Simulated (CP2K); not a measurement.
**C4H9Cl (1-chlorobutane) at B3LYP/6-31G(d) (spherical functions)**

Aim: the energy change on altering one bond length of C4H9Cl (1-chlorobutane) at B3LYP/6-31G* (spherical functions), from 2 runs. 

The calculation is run with CP2K 2026.2.

## Step 1: The structure to begin with

C4H9Cl has 14 atoms, charge 0, and is taken as a singlet. SMILES: `CCCCCl`. The coordinates come from a PBE0-D4/def2-TZVP relaxation. This is one conformer, not always the lowest.

Bond lengths: C1–C2 1.518 Å, C2–C3 1.519 Å, C3–C4 1.510 Å, C4–Cl5 1.790 Å, C1–H6 1.094 Å, C1–H7 1.093 Å, C1–H8 1.092 Å, C2–H9 1.094 Å, C2–H10 1.096 Å, C3–H11 1.095 Å, C3–H12 1.098 Å, C4–H13 1.091 Å, C4–H14 1.089 Å. Some angles: C1–C2–C3 112.5°, C2–C3–C4 114.4°, C3–C4–Cl5 112.2°, C1–C2–H9 109.9°, C1–C2–H10 109.8°, C3–C2–H9 109.1°, C3–C2–H10 109.1°, C2–C1–H6 111.4°, C2–C1–H7 111.1°, C2–C1–H8 111.4°.

## Step 2: A single-point energy at B3LYP/6-31G(d) (spherical functions)

gas.inp

```
&GLOBAL
  PROJECT_NAME gas
  RUN_TYPE ENERGY
  PRINT_LEVEL MEDIUM
&END

&FORCE_EVAL
  METHOD QUICKSTEP
  &DFT
    BASIS_SET_FILE_NAME ./6_31gs.basis
    POTENTIAL_FILE_NAME POTENTIAL
    &QS
      METHOD GAPW
      EPS_DEFAULT 1.0E-10
    &END
    &MGRID
      CUTOFF 280
      REL_CUTOFF 50
      NGRIDS 4
    &END
    &POISSON
      PERIODIC NONE
      POISSON_SOLVER MULTIPOLE
    &END
    &SCF
      SCF_GUESS ATOMIC
      EPS_SCF 1.0E-06
      MAX_SCF 40
      &OT
        MINIMIZER DIIS
        PRECONDITIONER FULL_ALL
      &END
      &OUTER_SCF
        EPS_SCF 1.0E-06
        MAX_SCF 8
      &END
    &END
    &XC
      &XC_FUNCTIONAL
        &HYB_GGA_XC_B3LYP
        &END
      &END
      &HF
        FRACTION 0.2
        &SCREENING
          EPS_SCHWARZ 1.0E-10
        &END
        &MEMORY
          MAX_MEMORY 1050
        &END
      &END
    &END
    &PRINT
      &MOMENTS
        PERIODIC F
        REFERENCE COM
        MAX_MOMENT 1
      &END
      &MO_CUBES
        NLUMO 5
        NHOMO -1
        WRITE_CUBE F
      &END
      &LOWDIN ON
      &END
      &HIRSHFELD OFF
      &END
      &MO_MOLDEN ON
        NDIGITS 8
        NLUMO 5
      &END
    &END
  &END
  &SUBSYS
    &CELL
      ABC 11.7 9.9 10.5
      PERIODIC NONE
    &END
    &COORD
      UNIT bohr
      C     -2.8806985     1.4352470     1.8370028
      C     -1.1699294     0.7719531    -0.3688745
      C      1.0453965    -0.8758881     0.4159287
      C      2.7850784    -1.6091018    -1.7249420
      Cl     4.3902117     1.0610812    -3.0424591
      H     -3.6656907    -0.2621050     2.7176151
      H     -1.8449396     2.4704390     3.2949265
      H     -4.4612654     2.6174597     1.2349360
      H     -0.4503217     2.5002966    -1.2447626
      H     -2.2595455    -0.2101375    -1.8320895
      H      2.1457840     0.0691640     1.8918048
      H      0.3356154    -2.6380577     1.2494869
      H      1.7491305    -2.4823442    -3.2782969
      H      4.2566081    -2.9031862    -1.0958522
    &END
    &TOPOLOGY
      &CENTER_COORDINATES
      &END
    &END
    &KIND C
      BASIS_SET 6-31Gs
      POTENTIAL ALL
      LEBEDEV_GRID 194
      RADIAL_GRID 100
    &END
    &KIND Cl
      BASIS_SET 6-31Gs
      POTENTIAL ALL
      LEBEDEV_GRID 194
      RADIAL_GRID 100
    &END
    &KIND H
      BASIS_SET 6-31Gs
      POTENTIAL ALL
      LEBEDEV_GRID 194
      RADIAL_GRID 100
    &END
  &END
&END
```

Run with:

```bash
$ OMP_NUM_THREADS=1 cp2k.psmp -i gas.inp > gas.out 2>&1
```

What it wrote:

```text
CP2K| version string:                                       CP2K version 2026.2
[...]
 GLOBAL| Method name                                                        CP2K
[...]
 GLOBAL| Run type                                                         ENERGY
[...]
 DFT| Spin restricted Kohn-Sham (RKS) calculation                            RKS
 DFT| Multiplicity                                                             1
[...]
 DFT| Charge                                                                   0
[...]
 FUNCTIONAL| HYB_GGA_XC_B3LYP:
[...]
 QS| Method:                                                                GAPW
[...]
 QS| Density cutoff [a.u.]:                                                140.0
[...]
 QS| Relative density cutoff [a.u.]:                                        25.0
[...]
                             - Atoms:                                         14
[...]
                             - Spherical basis functions:                     92
[...]
 Number of electrons:                                                         50
[...]
     1 OT DIIS     0.15E+00    9.4     0.26578081      -597.2255420803 -5.97E+02
[...]
    15 OT DIIS     0.15E+00    3.0     0.00000075      -618.0455168162 -1.73E-09
  *** SCF run converged in    15 steps ***
[...]
  Overlap energy of the core charge distribution:               0.00000746604328
  Self energy of the core charge distribution:               -327.98767850273862
  Core Hamiltonian energy:                                   -290.04641582815469
  Hartree energy:                                              98.36478795880049
  Exchange-correlation energy:                                -11.82021413409945
  Hartree-Fock Exchange energy:                               -10.31002369416899
[...]
                     Mulliken Population Analysis
 #  Atom  Element  Kind  Atomic population                           Net charge
       1     C        1          6.442277                             -0.442277
       2     C        1          6.246269                             -0.246269
       3     C        1          6.248704                             -0.248704
       4     C        1          6.362249                             -0.362249
       5     Cl       2         17.095331                             -0.095331
       6     H        3          0.859341                              0.140659
       7     H        3          0.854793                              0.145207
       8     H        3          0.852473                              0.147527
       9     H        3          0.841310                              0.158690
      10     H        3          0.869593                              0.130407
      11     H        3          0.846413                              0.153587
      12     H        3          0.857588                              0.142412
[...]
 HOMO - LUMO gap [eV] :    8.939450
 ENERGY| Total FORCE_EVAL ( QS ) energy [hartree]           -618.045516816198869
[...]
```

It took 3 min on 1 thread of Intel Xeon Platinum 8259CL at 2.50GHz (Skylake/Cascade Lake), shared host; peak memory 0.71 GiB.

## Step 3: The distorted shape

molecule.xyz

```xyz
14

C     -1.399775     1.028971     0.832294
C     -0.494475     0.677971    -0.335006
C      0.677825    -0.194029     0.080294
C      1.598425    -0.582029    -1.052606
Cl     2.447825     0.830971    -1.749806
H     -1.939800    -0.138700     1.438100
H     -0.851675     1.576771     1.603794
H     -2.236175     1.654571     0.513694
H     -0.113675     1.592571    -0.798506
H     -1.071075     0.158271    -1.109306
H      1.260125     0.306071     0.861294
H      0.302225    -1.126529     0.521394
H      1.050225    -1.044129    -1.874606
H      2.377125    -1.266829    -0.719706
```

gas.inp

```
&GLOBAL
 PROJECT_NAME gas
 RUN_TYPE ENERGY
 PRINT_LEVEL MEDIUM
&END GLOBAL

&FORCE_EVAL
 METHOD QS
 &DFT
  BASIS_SET_FILE_NAME ./6_31gs.basis
  POTENTIAL_FILE_NAME POTENTIAL
  &QS
   METHOD GAPW
   EPS_DEFAULT 1.0E-10
  &END QS
  &MGRID
   CUTOFF 280
   REL_CUTOFF 50
   NGRIDS 4
  &END MGRID
  &POISSON
   PERIODIC NONE
   POISSON_SOLVER MULTIPOLE
  &END POISSON
  &SCF
   SCF_GUESS ATOMIC
   EPS_SCF 1.0E-07
   MAX_SCF 100
   ADDED_MOS 10
   &DIAGONALIZATION
    ALGORITHM STANDARD
   &END DIAGONALIZATION
   &MIXING
    METHOD DIRECT_P_MIXING
    ALPHA 0.4
   &END MIXING
  &END SCF
  &XC
   &XC_FUNCTIONAL
    &HYB_GGA_XC_B3LYP
    &END HYB_GGA_XC_B3LYP
   &END XC_FUNCTIONAL
   &HF
    FRACTION 0.2
    &SCREENING
     EPS_SCHWARZ 1.0E-10
    &END SCREENING
    &MEMORY
     MAX_MEMORY 1050
    &END MEMORY
   &END HF
  &END XC
  &PRINT
   &MOMENTS
    PERIODIC F
    REFERENCE COM
    MAX_MOMENT 1
   &END MOMENTS
   &MO ON
    ENERGIES T
    OCCUPATION_NUMBERS T
    NDIGITS 6
    &EACH
     QS_SCF 0
    &END EACH
    ADD_LAST NUMERIC
   &END MO
   &LOWDIN ON
   &END LOWDIN
   &HIRSHFELD OFF
   &END HIRSHFELD
  &END PRINT
 &END DFT
 &SUBSYS
  &CELL
   ABC 11.7 9.9 10.5
   PERIODIC NONE
  &END CELL
  &TOPOLOGY
   COORD_FILE_NAME molecule.xyz
   COORD_FILE_FORMAT XYZ
   &CENTER_COORDINATES
   &END CENTER_COORDINATES
  &END TOPOLOGY
  &KIND C
   BASIS_SET 6-31Gs
   POTENTIAL ALL
   LEBEDEV_GRID 194
   RADIAL_GRID 100
  &END KIND
  &KIND Cl
   BASIS_SET 6-31Gs
   POTENTIAL ALL
   LEBEDEV_GRID 194
   RADIAL_GRID 100
  &END KIND
  &KIND H
   BASIS_SET 6-31Gs
   POTENTIAL ALL
   LEBEDEV_GRID 194
   RADIAL_GRID 100
  &END KIND
 &END SUBSYS
&END FORCE_EVAL
```

Run with:

```bash
$ OMP_NUM_THREADS=1 cp2k.psmp -i gas.inp -o gas.out
```

What it wrote (excerpt; [...] marks lines left out):

```text
CP2K| version string:                                       CP2K version 2026.2
[...]
 GLOBAL| Method name                                                        CP2K
[...]
 GLOBAL| Run type                                                         ENERGY
[...]
 DFT| Spin restricted Kohn-Sham (RKS) calculation                            RKS
 DFT| Multiplicity                                                             1
[...]
 DFT| Charge                                                                   0
[...]
 FUNCTIONAL| HYB_GGA_XC_B3LYP:
[...]
 QS| Method:                                                                GAPW
[...]
 QS| Density cutoff [a.u.]:                                                140.0
[...]
 QS| Relative density cutoff [a.u.]:                                        25.0
[...]
                             - Atoms:                                         14
[...]
                             - Spherical basis functions:                     92
[...]
 Number of electrons:                                                         50
[...]
     1 P_Mix/Diag. 0.40E+00    9.4     0.45962039      -618.7249861637 -6.19E+02
[...]
    14 DIIS/Diag.  0.32E-07    3.2     9.7715E-09      -618.0099497239 -7.96E-13
  *** SCF run converged in    14 steps ***
[...]
  Overlap energy of the core charge distribution:               0.00000667142576
  Self energy of the core charge distribution:               -327.98767850273862
  Core Hamiltonian energy:                                   -290.27635647732944
  Hartree energy:                                              98.56284463519027
  Exchange-correlation energy:                                -11.75060382985328
  Hartree-Fock Exchange energy:                               -10.28958884304093
[...]
                     Mulliken Population Analysis
 #  Atom  Element  Kind  Atomic population                           Net charge
       1     C        1          6.386854                             -0.386854
       2     C        1          6.241901                             -0.241901
       3     C        1          6.246692                             -0.246692
       4     C        1          6.363570                             -0.363570
[...]
  Dipole moment [Debye]
    X= -0.1009651E+01 Y= -0.1185961E+01 Z=  0.7553272E+00  Total=      1.7310164
 ENERGY| Total FORCE_EVAL ( QS ) energy [hartree]           -618.009949723858085
[...]
```

Wall time 53 s (1 thread of Intel Xeon Platinum 8259CL at 2.50GHz (Skylake/Cascade Lake), shared host); peak memory 0.71 GiB.

## Step 4: Summary of results

Level: B3LYP/6-31G* (spherical functions).

| quantity | value |
| --- | --- |
| first shape: total energy | -618.04552 Eh |
| first shape: dipole moment | 2.13 D |
| first shape: HOMO energy | -7.84 eV |
| first shape: LUMO energy | 1.10 eV |
| first shape: HOMO–LUMO gap | 8.94 eV |
| distorted shape: total energy | -618.00995 Eh |
| distorted shape: dipole moment | 1.73 D |
| distorted shape: HOMO energy | -7.86 eV |
| distorted shape: LUMO energy | 1.06 eV |
| distorted shape: HOMO–LUMO gap | 8.92 eV |
| energy change with the C1–H6 bond stretched from 1.094 to 1.422 Å | 0.968 eV |

**Reading.** With the C1–H6 bond stretched from 1.094 to 1.422 Å the energy rises by 0.97 eV (93.4 kJ/mol). The first shape isn't relaxed at this level, so the change isn't measured from a minimum.
